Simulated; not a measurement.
System: C$_{2}$H$_{8}$BN$_{2}$, net charge 0, doublet state. It need not be the lowest isomer of its formula. SMILES: [CH2]CB(N)N
Coordinates optimised at B3LYP-D3(BJ)/def2-TZVP:
```xyz
13

C      1.9752     0.4443    -0.4890
C      1.0435    -0.4561     0.2266
B     -0.5215    -0.1015     0.1180
N     -1.4483    -0.9386     0.7887
N     -0.9447     1.0183    -0.6301
H      2.2284     0.2782    -1.5274
H      2.3637     1.3374    -0.0184
H      1.2865    -0.4808     1.2962
H      1.1582    -1.4856    -0.1351
H     -2.4439    -0.7999     0.7806
H     -1.1614    -1.7381     1.3241
H     -1.9025     1.3013    -0.7429
H     -0.2824     1.6076    -1.1031
```
Charge 0, spin multiplicity 2.


Wanted: enthalpy of formation at 298 K (from the atomisation energy, B3LYP-D3(BJ)/def2-TZVP harmonic zero-point and thermal terms from the program, and the atoms' enthalpies of formation in the G2/97 table, which holds older values for B and Si; no spin-orbit terms, and no core term in the frozen-core levels), in eV. Valence correlation only, unless marked. UHF or UKS for open shells. Spin-orbit coupling is left out. Non-relativistic. The coupled-cluster limit lacks core correlation, which all-electron functionals hold. CBS(X,Y): correlation extrapolated as X^-3; Hartree-Fock from the larger set.

```json
[
 {"level": "PBE-D3(BJ)/def2-TZVPD", "program": "unnamed code + dftd3", "enthalpy of formation at 298 K (eV)": "-2.17", "minus last row": "-1.50"},
 {"level": "PBE-D4/def2-TZVPD", "program": "unnamed code + dftd4", "enthalpy of formation at 298 K (eV)": "-2.15", "minus last row": "-1.48"},
 {"level": "revPBE-D3(BJ)/def2-TZVPD", "program": "unnamed code + dftd3", "enthalpy of formation at 298 K (eV)": "-0.73", "minus last row": "-0.06"},
 {"level": "r2SCAN/def2-TZVPD", "program": "unnamed code", "enthalpy of formation at 298 K (eV)": "-0.96", "minus last row": "-0.29"},
 {"level": "PBE0-D3(BJ)/def2-TZVP", "program": "unnamed code + dftd3", "enthalpy of formation at 298 K (eV)": "-1.23", "minus last row": "-0.56"},
 {"level": "PBE0/def2-TZVP", "program": "unnamed code", "enthalpy of formation at 298 K (eV)": "-1.03", "minus last row": "-0.36"},
 {"level": "BHLYP/def2-TZVPD", "program": "unnamed code", "enthalpy of formation at 298 K (eV)": "0.49", "minus last row": "1.16"},
 {"level": "HSE06-D4/def2-TZVPD", "program": "unnamed code + dftd4", "enthalpy of formation at 298 K (eV)": "-1.30", "minus last row": "-0.63"},
 {"level": "CAM-B3LYP-D4/def2-TZVPD", "program": "unnamed code + dftd4", "enthalpy of formation at 298 K (eV)": "-1.41", "minus last row": "-0.74"},
 {"level": "B2GP-PLYP/def2-TZVPD", "program": "unnamed code", "enthalpy of formation at 298 K (eV)": "-0.16", "minus last row": "0.51"},
 {"level": "B2PLYP-D3(BJ)/def2-TZVPD", "program": "unnamed code + dftd3", "enthalpy of formation at 298 K (eV)": "-0.53", "minus last row": "0.14"},
 {"level": "B2PLYP-D4/def2-TZVPD", "program": "unnamed code + dftd4", "enthalpy of formation at 298 K (eV)": "-0.50", "minus last row": "0.17"},
 {"level": "MP2/cc-pVTZ", "program": "unnamed code", "enthalpy of formation at 298 K (eV)": "0.08", "minus last row": "0.75"},
 {"level": "RI-MP2/cc-pVTZ", "program": "unnamed code", "enthalpy of formation at 298 K (eV)": "0.09", "minus last row": "0.76"},
 {"level": "CCSD(T)/CBS(cc-pVTZ,cc-pVQZ)", "program": "unnamed code", "enthalpy of formation at 298 K (eV)": "-0.67", "minus last row": "0.00"}
]
```
